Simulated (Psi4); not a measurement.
# SO (sulfur oxide): ROCCSD(T)/cc-pVTZ-DK (DKH2)

Aim: the energy change on altering one bond length of SO (sulfur oxide) at ROCCSD(T)/cc-pVTZ-DK (DKH2), from 2 runs. 

The calculation is run with Psi4 1.11.

8 further runs of the same task are left out: 4 that didn't finish, 4 set aside as unsound or not needed.

### 1 The system as given

SO: 2 atoms, total charge 0, spin state triplet. As SMILES, `O=S`. The bond length is the measured one.

Bond lengths: O1–S2 1.481 Å.

### 2 The energy at ROCCSD(T)/cc-pVTZ-DK (DKH2)

File calc.dat:

```
memory 1600 MB

molecule m {
  0 3
  O      0.000000     0.000000     0.000000
  S      0.000000     0.000000     1.481087
  units angstrom
}

set {
  basis        cc-pVTZ-DK
  reference    rohf
  scf_type     pk
  freeze_core  true
  relativistic dkh
  dkh_order    2
}

result, w = energy('ccsd(t)', return_wfn=True)
```

Started as:

```console
psi4 -n 1 calc.dat calc.out
```

calc.out:

```text
Psi4 1.11 release

Relativistic analytic gradients are not implemented yet, re-routing to finite differences.

   => Loading Basis Set <=

    Name: CC-PVTZ-DK
    Role: ORBITAL
    Keyword: BASIS

         ---------------------------------------------------------
                                   SCF
                             ROHF Reference
                        1 Threads,   1525 MiB Core
         ---------------------------------------------------------

  ==> Geometry <==

    Molecular point group: c2v
    Full point group: C_inf_v

    Geometry (in Angstrom), charge = 0, multiplicity = 3:

       Center              X                  Y                   Z               Mass
    ------------   -----------------  -----------------  -----------------  -----------------
         O            0.000000000000     0.000000000000    -0.987208560131    15.994914619570
         S            0.000000000000     0.000000000000     0.493878439869    31.972071174400

  Running in c2v symmetry.

  Rotational constants: A = ************  B =      0.72082  C =      0.72082 [cm^-1]
  Rotational constants: A = ************  B =  21609.55336  C =  21609.55336 [MHz]
  Nuclear repulsion =   45.733088580049660

  Charge       = 0
  Multiplicity = 3
  Electrons    = 24
  Nalpha       = 13
  Nbeta        = 11

  ==> Algorithm <==

  SCF Algorithm Type is PK.
  DIIS enabled.
  MOM disabled.
  Fractional occupation disabled.
  Guess Type is SAD.
  Energy threshold   = 1.00e-08
  Density threshold  = 1.00e-08
  Integral threshold = 1.00e-12

  ==> Primary Basis <==

  Basis Set: CC-PVTZ-DK
    Blend: CC-PVTZ-DK
    Number of shells: 22
    Number of basis functions: 64
    Number of Cartesian functions: 74
    Spherical Harmonics?: true
    Max angular momentum: 3

   => Loading Basis Set <=

    Name: (CC-PVTZ-DK AUX)
    Role: DECON
    Keyword: BASIS_RELATIVISTIC

  ==> Integral Setup <==

  Using in-core PK algorithm.
   Calculation information:
      Number of atoms:                   2
      Number of AO shells:              22
      Number of primitives:             86
      Number of atomic orbitals:        74
      Number of basis functions:        64

      Integral cutoff                 1.00e-12
      Number of threads:                 1

  Performing in-core PK
  Using 4328480 doubles for integral storage.
  We computed 32131 shell quartets total.
  Whereas there are 32131 unique shell quartets.

  ==> DiskJK: Disk-Based J/K Matrices <==

    J tasked:                  Yes
    K tasked:                  Yes
    wK tasked:                  No
    Memory [MiB]:             1144
    Schwarz Cutoff:          1E-12

    Computing 2-order Douglas-Kroll-Hess integrals.
    Adding Douglas-Kroll-Hess corrections to the potential integrals.
  Minimum eigenvalue in the overlap matrix is 4.6556211834E-03.
  Reciprocal condition number of the overlap matrix is 1.2497945760E-03.
    Using symmetric orthogonalization.

  ==> Pre-Iterations <==

  SCF Guess: Superposition of Atomic Densities via on-the-fly atomic UHF (no occupation information).

   -------------------------
    Irrep   Nso     Nmo
   -------------------------
     A1        28      28
     A2         6       6
     B1        15      15
     B2        15      15
   -------------------------
    Total      64      64
   -------------------------

  ==> Iterations <==

                        Total Energy        Delta E     RMS |[F,P]|

   @ROHF iter SAD:  -472.93552199806993   -4.72936e+02   0.00000e+00
   @ROHF iter   1:  -473.46656421991258   -5.31042e-01   7.96744e-03 DIIS
   @ROHF iter   2:  -473.44066101683950    2.59032e-02   1.02866e-02 DIIS
   @ROHF iter   3:  -473.51876063431507   -7.80996e-02   8.98585e-04 DIIS
   @ROHF iter   4:  -473.51948878374355   -7.28149e-04   2.30409e-04 DIIS
   @ROHF iter   5:  -473.51960306315243   -1.14279e-04   1.35093e-04 DIIS
   @ROHF iter   6:  -473.51963850743766   -3.54443e-05   6.90619e-05 DIIS
   @ROHF iter   7:  -473.51965428646565   -1.57790e-05   1.83292e-05 DIIS
   @ROHF iter   8:  -473.51965655584445   -2.26938e-06   5.77584e-06 DIIS
   @ROHF iter   9:  -473.51965676652424   -2.10680e-07   7.89434e-07 DIIS
   @ROHF iter  10:  -473.51965676843872   -1.91449e-09   1.07125e-07 DIIS
   @ROHF iter  11:  -473.51965676846760   -2.88765e-11   1.70618e-08 DIIS
   @ROHF iter  12:  -473.51965676846885   -1.25056e-12   2.66908e-09 DIIS
  Energy and wave function converged.

  ==> Post-Iterations <==

    Orbital Energies [Eh]
    ---------------------

    Doubly Occupied:

       1A1   -92.357521     2A1   -20.624869     3A1    -9.112406
       4A1    -6.742052     1B2    -6.741263     1B1    -6.741263
       5A1    -1.398818     6A1    -0.874923     7A1    -0.599662
       2B1    -0.577360     2B2    -0.577360

    Singly Occupied:

       3B1    -0.181394     3B2    -0.181394

    Virtual:

       8A1     0.166094     4B2     0.399220     4B1     0.399220
       9A1     0.430249    10A1     0.484864     1A2     0.502968
      11A1     0.502968     5B1     0.624324     5B2     0.624324
      12A1     0.677422     6B1     0.849778     6B2     0.849778
      13A1     1.052128    14A1     1.407241     2A2     1.596354
      15A1     1.596354     7B1     1.682306     7B2     1.682306
       3A2     1.765043    16A1     1.765043    17A1     1.801865
       8B2     1.875857     8B1     1.875857     9B1     1.921404
       9B2     1.921404     4A2     2.118261    18A1     2.118261
      10B1     2.179641    10B2     2.179641    19A1     2.197903
      20A1     2.488688    11B1     2.685011    11B2     2.685011
      21A1     2.797553    22A1     3.891787    12B1     4.216717
      12B2     4.216717    23A1     5.408803    13B2     5.550315
      13B1     5.550315    24A1     5.616562     5A2     5.616562
      14B2     5.806260    14B1     5.806260    25A1     5.992695
      26A1     6.748375     6A2     6.748375    15B2     7.117697
      15B1     7.117697    27A1     7.398313    28A1     9.212475

    Final Occupation by Irrep:
             A1    A2    B1    B2
    DOCC [     7,    0,    2,    2 ]
    SOCC [     0,    0,    1,    1 ]
    NA   [     7,    0,    3,    3 ]
    NB   [     7,    0,    2,    2 ]

  @ROHF Final Energy:  -473.51965676846885

   => Energetics <=

    Nuclear Repulsion Energy =             45.7330885800496603
    One-Electron Energy =                -744.9916846642538530
    Two-Electron Energy =                 225.7389393157353652
    Total Energy =                       -473.5196567684688489

Computation Completed

Properties will be evaluated at   0.000000,   0.000000,   0.000000 [a0]

Properties computed using the SCF density matrix

 Multipole Moments:

 ------------------------------------------------------------------------------------
     Multipole            Electronic (a.u.)      Nuclear  (a.u.)        Total (a.u.)
 ------------------------------------------------------------------------------------

 L = 1.  Multiply by 2.5417464519 to convert [e a0] to [Debye]
 Dipole X            :          0.0000000            0.0000000            0.0000000
 Dipole Y            :          0.0000000            0.0000000            0.0000000
 Dipole Z            :          0.8784566            0.0082894            0.8867460
 Magnitude           :                                                    0.8867460

 ------------------------------------------------------------------------------------

	total time  =          1 seconds =       0.02 minutes
   => Loading Basis Set <=

    Name: (CC-PVTZ-DK AUX)
    Role: DECON
    Keyword: BASIS_RELATIVISTIC

 MINTS: Wrapper to libmints.

   Calculation information:
      Number of threads:                 1
      Number of atoms:                   2
      Number of AO shells:              22
      Number of SO shells:              22
      Number of primitives:             86
      Number of atomic orbitals:        74
      Number of basis functions:        64

      Number of irreps:                  4
      Integral cutoff                 1.00e-12
      Number of functions per irrep: [  28    6   15   15 ]

 OEINTS: Overlap, kinetic, potential, dipole, and quadrupole integrals
         stored in file 35.

      Computing two-electron integrals...done
      Computed 436435 non-zero two-electron integrals.
        Stored in file 33.

	Wfn Parameters:
	--------------------
	Wavefunction         = CCSD_T
	Number of irreps     = 4
	Number of MOs        = 64
	Number of active MOs = 58
	AO-Basis             = NONE
	Semicanonical        = true
	Reference            = ROHF changed to UHF for semicanonical orbitals
	Print Level          = 1

	IRREP	# MOs	# FZDC	# DOCC	# SOCC	# VIRT	# FZVR
	-----	-----	------	------	------	------	------
	 A1	   28	    4	    3	    0	    21	    0
	 A2	   6	    0	    0	    0	    6	    0
	 B1	   15	    1	    1	    1	    12	    0
	 B2	   15	    1	    1	    1	    12	    0
	Transforming integrals...
	IWL integrals will be deleted.
	(OO|OO)...
	Presorting SO-basis two-electron integrals.
	Sorting File: SO Ints (nn|nn) nbuckets = 1
	Constructing frozen core operators
	Starting AA/AB first half-transformation.
	Sorting AA/AB half-transformed integrals.
	Starting BB first half-transformation.
	Sorting BB half-transformed integrals.
	First half integral transformation complete.
	Starting AA second half-transformation.
	Starting AB second half-transformation.
	Starting BB second half-transformation.
	Two-electron integral transformation complete.
	(OO|OV)...
	Starting AA second half-transformation.
	Starting AB second half-transformation.
	Starting BB second half-transformation.
	Two-electron integral transformation complete.
	(OO|VV)...
	Starting AA second half-transformation.
	Starting AB second half-transformation.
	Starting BB second half-transformation.
	Two-electron integral transformation complete.
	(OV|OO)...
	Starting AA/AB first half-transformation.
	Sorting AA/AB half-transformed integrals.
	Starting BB first half-transformation.
	Sorting BB half-transformed integrals.
	First half integral transformation complete.
	Starting AA second half-transformation.
	Starting AB second half-transformation.
	Starting BB second half-transformation.
	Two-electron integral transformation complete.
	(OV|OV)...
	Starting AA second half-transformation.
	Starting AB second half-transformation.
	Starting BB second half-transformation.
	Two-electron integral transformation complete.
	(OV|VV)...
	Starting AA second half-transformation.
	Starting AB second half-transformation.
	Starting BB second half-transformation.
	Two-electron integral transformation complete.
	(VV|OO)...
	Starting AA/AB first half-transformation.
	Sorting AA/AB half-transformed integrals.
	Starting BB first half-transformation.
	Sorting BB half-transformed integrals.
	First half integral transformation complete.
	Starting AA second half-transformation.
	Starting AB second half-transformation.
	Starting BB second half-transformation.
	Two-electron integral transformation complete.
	(VV|OV)...
	Starting AA second half-transformation.
	Starting AB second half-transformation.
	Starting BB second half-transformation.
	Two-electron integral transformation complete.
	(VV|VV)...
	Starting AA second half-transformation.
	Starting AB second half-transformation.
	Starting BB second half-transformation.
	Two-electron integral transformation complete.
	Frozen core energy     =   -480.64213636043758

	Size of irrep 0 of <AB|CD> integrals:      0.127 (MW) /      1.020 (MB)
	Size of irrep 1 of <AB|CD> integrals:      0.073 (MW) /      0.583 (MB)
	Size of irrep 2 of <AB|CD> integrals:      0.105 (MW) /      0.840 (MB)
	Size of irrep 3 of <AB|CD> integrals:      0.105 (MW) /      0.840 (MB)
	Total:                                     0.410 (MW) /      3.282 (MB)

	Size of irrep 0 of <ab|cd> integrals:      0.145 (MW) /      1.161 (MB)
	Size of irrep 1 of <ab|cd> integrals:      0.087 (MW) /      0.696 (MB)
	Size of irrep 2 of <ab|cd> integrals:      0.123 (MW) /      0.986 (MB)
	Size of irrep 3 of <ab|cd> integrals:      0.123 (MW) /      0.986 (MB)
	Total:                                     0.479 (MW) /      3.829 (MB)

	Size of irrep 0 of <Ab|Cd> integrals:      0.623 (MW) /      4.980 (MB)
	Size of irrep 1 of <Ab|Cd> integrals:      0.318 (MW) /      2.545 (MB)
	Size of irrep 2 of <Ab|Cd> integrals:      0.456 (MW) /      3.645 (MB)
	Size of irrep 3 of <Ab|Cd> integrals:      0.456 (MW) /      3.645 (MB)
	Total:                                     1.852 (MW) /     14.815 (MB)

	Size of irrep 0 of <IA|BC> integrals:      0.085 (MW) /      0.679 (MB)
	Size of irrep 1 of <IA|BC> integrals:      0.036 (MW) /      0.285 (MB)
	Size of irrep 2 of <IA|BC> integrals:      0.058 (MW) /      0.467 (MB)
	Size of irrep 3 of <IA|BC> integrals:      0.058 (MW) /      0.467 (MB)
	Total:                                     0.237 (MW) /      1.898 (MB)

	Size of irrep 0 of <ia|bc> integrals:      0.073 (MW) /      0.580 (MB)
	Size of irrep 1 of <ia|bc> integrals:      0.026 (MW) /      0.208 (MB)
	Size of irrep 2 of <ia|bc> integrals:      0.046 (MW) /      0.371 (MB)
	Size of irrep 3 of <ia|bc> integrals:      0.046 (MW) /      0.371 (MB)
	Total:                                     0.191 (MW) /      1.529 (MB)

	Size of irrep 0 of <Ia|Bc> integrals:      0.091 (MW) /      0.726 (MB)
	Size of irrep 1 of <Ia|Bc> integrals:      0.039 (MW) /      0.316 (MB)
	Size of irrep 2 of <Ia|Bc> integrals:      0.063 (MW) /      0.502 (MB)
	Size of irrep 3 of <Ia|Bc> integrals:      0.063 (MW) /      0.502 (MB)
	Total:                                     0.256 (MW) /      2.046 (MB)

	Size of irrep 0 of <iA|bC> integrals:      0.069 (MW) /      0.549 (MB)
	Size of irrep 1 of <iA|bC> integrals:      0.024 (MW) /      0.190 (MB)
	Size of irrep 2 of <iA|bC> integrals:      0.043 (MW) /      0.340 (MB)
	Size of irrep 3 of <iA|bC> integrals:      0.043 (MW) /      0.340 (MB)
	Total:                                     0.177 (MW) /      1.419 (MB)

	Size of irrep 0 of tIjAb amplitudes:       0.010 (MW) /      0.082 (MB)
	Size of irrep 1 of tIjAb amplitudes:       0.002 (MW) /      0.018 (MB)
	Size of irrep 2 of tIjAb amplitudes:       0.006 (MW) /      0.049 (MB)
	Size of irrep 3 of tIjAb amplitudes:       0.006 (MW) /      0.049 (MB)
	Total:                                     0.025 (MW) /      0.197 (MB)

	Nuclear Rep. energy          =     45.73308858004967
	SCF energy                   =   -473.51965676846885
	One-electron energy          =    -68.34618736886819
	Two-electron (AA) energy     =      8.36659710039475
	Two-electron (BB) energy     =      4.33513679175237
	Two-electron (AB) energy     =     17.03384448864087
	Two-electron energy          =     29.73557838078799
	Reference energy             =   -473.51965676846811

	total time  =          0 seconds =       0.00 minutes
            **************************
            *                        *
            *        CCENERGY        *
            *                        *
            **************************

    Nuclear Rep. energy (wfn)     =   45.733088580049674
    SCF energy          (wfn)     = -473.519656768468849
    Reference energy    (file100) = -473.519656768468110

    Input parameters:
    -----------------
    Wave function   =     CCSD_T
    Reference wfn   =     ROHF changed to UHF for Semicanonical Orbitals
    Brueckner       =     No
    Memory (Mbytes) =     1600.0
    Maxiter         =     50
    R_Convergence   =     1.0e-07
    E_Convergence   =     1.0e-06
    Restart         =     Yes
    DIIS            =     Yes
    AO Basis        =     NONE
    ABCD            =     NEW
    Cache Level     =     2
    Cache Type      =     LRU
    Print Level     =     1
    Num. of threads =     1
    # Amps to Print =     10
    Print MP2 Amps? =     No
    Analyze T2 Amps =     No
    Print Pair Ener =     No
    Local CC        =     No
    SCS-MP2         =     False
    SCSN-MP2        =     False
    SCS-CCSD        =     False

MP2 correlation energy -0.4027617100742459
                Solving CC Amplitude Equations
                ------------------------------
  Iter             Energy              RMS        T1Diag      D1Diag    New D1Diag    D2Diag
  ----     ---------------------    ---------   ----------  ----------  ----------   --------
     0        -0.403067724802606    0.000e+00    0.022282    0.000000    0.000000    0.000000
     1        -0.386268458891375    1.079e-01    0.029350    0.000000    0.000000    0.000000
     2        -0.400815810127044    3.871e-02    0.029726    0.000000    0.000000    0.000000
     3        -0.404224179225828    1.955e-02    0.034468    0.000000    0.000000    0.000000
     4        -0.403962642497159    7.991e-03    0.037071    0.000000    0.000000    0.000000
     5        -0.404026065109418    4.091e-03    0.039115    0.000000    0.000000    0.000000
     6        -0.403995550655323    8.494e-04    0.039306    0.000000    0.000000    0.000000
     7        -0.403994262410006    2.447e-04    0.039339    0.000000    0.000000    0.000000
     8        -0.403997533146100    7.899e-05    0.039338    0.000000    0.000000    0.000000
     9        -0.403996713601160    2.092e-05    0.039337    0.000000    0.000000    0.000000
    10        -0.403996365241383    8.594e-06    0.039337    0.000000    0.000000    0.000000
    11        -0.403996584146973    2.498e-06    0.039336    0.000000    0.000000    0.000000
    12        -0.403996541907000    9.028e-07    0.039336    0.000000    0.000000    0.000000
    13        -0.403996587917318    3.472e-07    0.039336    0.000000    0.000000    0.000000
    14        -0.403996595498970    1.093e-07    0.039336    0.000000    0.000000    0.000000
    15        -0.403996591408101    4.544e-08    0.039336    0.000000    0.000000    0.000000

    Iterations converged.

    Largest TIA Amplitudes:
              1   0         0.0283192107
              3  28         0.0223049009
              5  40         0.0223049009
              3  29         0.0177412964
              5  41         0.0177412964
              1   3         0.0172114711
              3  27        -0.0128829961
              5  39        -0.0128829961
              3  30         0.0111147127
              5  42         0.0111147127

    Largest Tia Amplitudes:
              3  27        -0.0727686293
              4  40        -0.0727686293
              3  29         0.0297796817
              4  42         0.0297796817
              2   5        -0.0185561713
              2   2         0.0125976489
              1   5        -0.0125668817
              3  30         0.0109618259
              4  43         0.0109618259
              2   0        -0.0101776665

    Largest TIJAB Amplitudes:
      6   4  21   2         0.0306546460
      4   2  28   0        -0.0216949617
      6   2  40   0        -0.0216949617
      6   4  40  28        -0.0202048784
      5   4  21   2        -0.0194124961
      6   3  21   2        -0.0194124961
      4   2  28   3        -0.0169063544
      6   2  40   3        -0.0169063544
      5   3  21   2         0.0143577669
      6   4  39  27        -0.0123178773

    Largest Tijab Amplitudes:
      4   3  40  27        -0.0726271854
      3   2  27   0        -0.0307709762
      4   2  40   0        -0.0307709762
      3   2  27   2         0.0282763614
      4   2  40   2         0.0282763614
      4   3  40  30         0.0174485707
      4   3  43  27         0.0174485707
      3   2  27   5         0.0162547346
      4   2  40   5         0.0162547346
      4   3  40  29         0.0158875695

    Largest TIjAb Amplitudes:
      4   3  28  27        -0.0401286190
      6   4  40  40        -0.0401286190
      2   3   0  27        -0.0332569479
      2   4   0  40        -0.0332569479
      2   2   0   0        -0.0309354851
      4   4  28  40        -0.0303127459
      6   3  40  27        -0.0303127459
      2   3   3  27        -0.0297890089
      2   4   3  40        -0.0297890089
      2   2   3   2         0.0273341036

    SCF energy       (wfn)                    = -473.519656768468849
    Reference energy (file100)                = -473.519656768468110

    Opposite-spin MP2 correlation energy      =   -0.285770600461844
    Same-spin MP2 correlation energy          =   -0.108773512241034
    Singles MP2 correlation energy            =   -0.008217597371368
    MP2 correlation energy                    =   -0.402761710074246
      * MP2 total energy                      = -473.922418478542340

    Opposite-spin CCSD correlation energy     =   -0.300976025107218
    Same-spin CCSD correlation energy         =   -0.094661233499147
    Singles CCSD correlation energy           =   -0.008359332801736
    CCSD correlation energy                   =   -0.403996591408101
      * CCSD total energy                     = -473.923653359876198

            **************************
            *                        *
            *        CCTRIPLES       *
            *                        *
            **************************

    Wave function   =    CCSD_T
    Reference wfn   =    ROHF changed to UHF for Semicanonical Orbitals

    Nuclear Rep. energy (wfn)                =   45.733088580049674
    SCF energy          (wfn)                = -473.519656768468849
    Reference energy    (file100)            = -473.519656768468110
    CCSD energy         (file100)            =   -0.403996591408101
    Total CCSD energy   (file100)            = -473.923653359876198

    Number of ijk index combinations:
    Spin Case AAA:                                  35
    Spin Case BBB:                                  10
    Spin Case AAB:                                 105
    Spin Case ABB:                                  70
    AAA (T) energy                             =   -0.000438201915914
    BBB (T) energy                             =   -0.000762855178755
    AAB (T) energy                             =   -0.009012682820533
    ABB (T) energy                             =   -0.009377004751335
    (T) energy                                   =   -0.019590744666537
      * CCSD(T) total energy                     = -473.943244104542771

    Psi4 run time: 0:00:03.04
```

Run time: 3.9 s. Hardware: 1 thread of Intel Xeon 6975P-C (Granite Rapids), shared host; peak memory 0.43 GiB.

(Continued in part 2 of 2.)
